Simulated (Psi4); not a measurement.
# DSD-PBEP86/def2-SVP (density fitting for correlation) run of C4H5N (pyrrole)

What is the vertical ionisation energy of C4H5N (pyrrole) at DSD-PBEP86/def2-SVP (density fitting for correlation)? 

Program for the calculation: Psi4 1.11.

### Step 1. The system as given

The species is C4H5N (10 atoms), meant as a singlet with charge 0. SMILES: `c1cc[nH]c1`. Geometry: relaxed at PBE0-D4/def2-TZVP.

Bond lengths: C1–C2 1.417 Å, C2–C3 1.371 Å, C3–N4 1.363 Å, C1–C5 1.371 Å, N4–C5 1.363 Å, C1–H6 1.079 Å, C2–H7 1.079 Å, C3–H8 1.078 Å, N4–H9 1.003 Å, C5–H10 1.078 Å. Some angles: C1–C2–C3 107.3°, C2–C1–C5 107.3°, C2–C3–N4 107.7°, C3–N4–C5 110.0°, C1–C5–N4 107.7°, C1–C2–H7 126.9°, C3–C2–H7 125.7°, C2–C1–H6 126.9°, C5–C1–H6 125.7°, C2–C3–H8 131.0°.

### Step 2. A single-point energy at DSD-PBEP86/def2-SVP (density fitting for correlation)

Input file run_ase.py:

```python
import numpy as np
from ase.calculators.psi4 import Psi4
from ase import Atoms

a = Atoms(['C', 'C', 'C', 'N', 'C', 'H', 'H', 'H', 'H', 'H'], positions=[
    [0.384600, 0.594100, -0.956400],
    [0.750200, -0.724400, -0.589800],
    [0.090300, -1.022300, 0.574600],
    [-0.655400, 0.066100, 0.918400],
    [-0.486100, 1.056300, -0.003400],
    [0.721300, 1.143400, -1.821400],
    [1.421500, -1.381800, -1.119400],
    [0.092400, -1.914300, 1.179700],
    [-1.241900, 0.129000, 1.729700],
    [-0.993800, 2.002600, 0.090700],
])
calc = Psi4(atoms=a, method='dsd-pbep86', basis='def2-SVP', memory='1600MB', num_threads=1, charge=0, multiplicity=1, label='calc')
calc.psi4.set_options({'puream': True, 'e_convergence': 1e-09, 'd_convergence': 1e-08, 'scf_type': 'pk', 'dft_radial_points': 99, 'dft_spherical_points': 590, 'num_frozen_docc': 5})
a.calc = calc

print(f'energy: {a.get_potential_energy():.6f} eV')
```

On the command line:

```sh
python run_ase.py
```

calc.dat:

```text
[...]
  Running in c1 symmetry.
[...]
  Nuclear repulsion =  161.734864063550646
[...]
  Multiplicity = 1
[...]
  Nalpha       = 18
  Nbeta        = 18
[...]
    Number of basis functions: 95
[...]
   @RKS iter   1:  -209.05852543851438   -1.76883e-02   5.11196e-03 ADIIS/DIIS
[...]
   @RKS iter  11:  -209.19724650208951   -9.86233e-12   6.92901e-09 DIIS
[...]
    Orbital Energies [Eh]
    ---------------------
    Doubly Occupied:
       1A    -15.173169     2A    -10.879574     3A    -10.879544
       4A    -10.838430     5A    -10.837689     6A     -1.180703
       7A     -0.943632     8A     -0.883621     9A     -0.721777
      10A     -0.696989    11A     -0.670583    12A     -0.539559
      13A     -0.530384    14A     -0.519621    15A     -0.493154
      16A     -0.477249    17A     -0.315657    18A     -0.273804
[...]
  @RKS Final Energy:  -209.19724650208951
   => Energetics <=
    Nuclear Repulsion Energy =            161.7348640635506456
    One-Electron Energy =                -601.9358214986402800
    Two-Electron Energy =                 239.6927765739819165
    DFT Exchange-Correlation Energy =      -8.6890656409817630
    Empirical Dispersion Energy =           0.0000000000000000
    VV10 Nonlocal Energy =                  0.0000000000000000
    Total Energy =                       -209.1972465020895129
[...]
 Multipole Moments:
 ------------------------------------------------------------------------------------
     Multipole            Electronic (a.u.)      Nuclear  (a.u.)        Total (a.u.)
 ------------------------------------------------------------------------------------
 L = 1.  Multiply by 2.5417464519 to convert [e a0] to [Debye]
 Dipole X            :         -0.4893548            0.0231038           -0.4662510
 Dipole Y            :          0.0524295           -0.0024162            0.0500134
 Dipole Z            :          0.6771962           -0.0323338            0.6448625
 Magnitude           :                                                    0.7973324
[...]
```

On the terminal:

```text
energy: -5702.498172 eV
```

Run time: 16 s. Hardware: 1 thread of Intel Xeon 6975P-C (Granite Rapids), shared host; peak memory 0.85 GiB.

### Step 3. The doublet cation, same level

Input file c4h5n.inp:

```
memory 1600 mb

molecule molecule1 {
  1 2
  C
  C 1 r2
  C 2 r3 1 a3
  N 3 r4 2 a4 1 d4
  C 4 r5 3 a5 2 d5
  H 1 r6 5 a6 4 d6
  H 2 r7 3 a7 4 d7
  H 3 r8 4 a8 5 d8
  H 4 r9 5 a9 1 d9
  H 5 r10 4 a10 9 d10

  r2 = 1.41651
  r3 = 1.371145
  a3 = 107.32524
  r4 = 1.363408
  a4 = 107.69373
  d4 = 0.00446
  r5 = 1.363405
  a5 = 109.96059
  d5 = -0.00479
  r6 = 1.078574
  a6 = 125.73119
  d6 = 179.99894
  r7 = 1.078561
  a7 = 125.74005
  d7 = -179.99338
  r8 = 1.077875
  a8 = 121.34147
  d8 = -179.99619
  r9 = 1.003068
  a9 = 125.02304
  d9 = -179.99835
  r10 = 1.078006
  a10 = 121.33482
  d10 = -0.00113
  symmetry c1
  no_reorient
  no_com
}

set globals {
  basis def2-SVP
  reference uks
  puream true
  e_convergence 1e-09
  d_convergence 1e-08
  scf_type pk
  dft_radial_points 99
  dft_spherical_points 590
  num_frozen_docc 5
  maxiter 200
}

energy('dsd-pbep86')
```

On the command line:

```sh
psi4 -i c4h5n.inp -o c4h5n.out -n 1
```

c4h5n.out:

```text
[...]
  Running in c1 symmetry.
[...]
  Nuclear repulsion =  161.734891903908675
[...]
  Multiplicity = 2
[...]
  Nalpha       = 18
  Nbeta        = 17
[...]
    Number of basis functions: 95
[...]
   @UKS iter   1:  -208.84540622694550    1.95433e-01   3.50409e-03 DIIS/ADIIS
[...]
   @UKS iter  15:  -208.91867354334087   -1.30740e-12   3.20656e-09 DIIS
[...]
   @S^2 Observed:                7.827194474E-01
[...]
    Orbital Energies [Eh]
    ---------------------
    Alpha Occupied:
       1A    -15.415069     2A    -11.171968     3A    -11.171932
       4A    -11.099629     5A    -11.098865     6A     -1.447856
       7A     -1.202498     8A     -1.167191     9A     -0.964555
      10A     -0.956325    11A     -0.933353    12A     -0.790617
      13A     -0.789070    14A     -0.787746    15A     -0.745116
      16A     -0.731087    17A     -0.576665    18A     -0.559571
    Alpha Virtual:
      19A     -0.136290    20A     -0.069685    21A     -0.051065
      22A      0.001618    23A      0.007746    24A      0.028414
      25A      0.044220    26A      0.099140    27A      0.106820
[...]
  @UKS Final Energy:  -208.91867354334087
   => Energetics <=
    Nuclear Repulsion Energy =            161.7348919039086752
    One-Electron Energy =                -592.6815862592957274
    Two-Electron Energy =                 230.6271503920019939
    DFT Exchange-Correlation Energy =      -8.5991295799557985
    Empirical Dispersion Energy =           0.0000000000000000
    VV10 Nonlocal Energy =                  0.0000000000000000
    Total Energy =                       -208.9186735433408728
[...]
 Multipole Moments:
 ------------------------------------------------------------------------------------
     Multipole            Electronic (a.u.)      Nuclear  (a.u.)        Total (a.u.)
 ------------------------------------------------------------------------------------
 L = 1.  Multiply by 2.5417464519 to convert [e a0] to [Debye]
 Dipole X            :         -0.0001001            0.0001726            0.0000725
 Dipole Y            :         -0.7074845            0.0398126           -0.6676719
 Dipole Z            :          0.0002065           -0.0001556            0.0000508
 Magnitude           :                                                    0.6676719
[...]
```

It took 26 s on 1 thread of Intel Xeon 6975P-C (Granite Rapids), shared host; peak memory 0.84 GiB.

### Step 4. What came out

Level: DSD-PBEP86/def2-SVP (density fitting for correlation), 5 core orbitals frozen.

| quantity | value |
| --- | --- |
| singlet C4H5N: total energy | -209.56294 Eh |
| singlet C4H5N: HOMO energy (SCF part's orbitals) | -7.45 eV |
| singlet C4H5N: LUMO energy (SCF part's orbitals) | 3.62 eV |
| singlet C4H5N: HOMO–LUMO gap (SCF part's orbitals) | 11.07 eV |
| doublet cation: total energy | -209.25943 Eh |
| doublet cation: HOMO energy (SCF part's orbitals) (highest over α and β) | -15.11 eV |
| doublet cation: LUMO energy (SCF part's orbitals) (lowest over α and β) | -7.75 eV |
| doublet cation: ⟨S²⟩ | 0.783 |
| vertical ionisation energy (to the doublet cation) | 8.259 eV |

What this shows: Removing an electron at fixed nuclei costs 8.26 eV (190 kcal/mol). The negative HOMO energy of the first species, 7.45 eV, lies 0.81 eV below that difference.
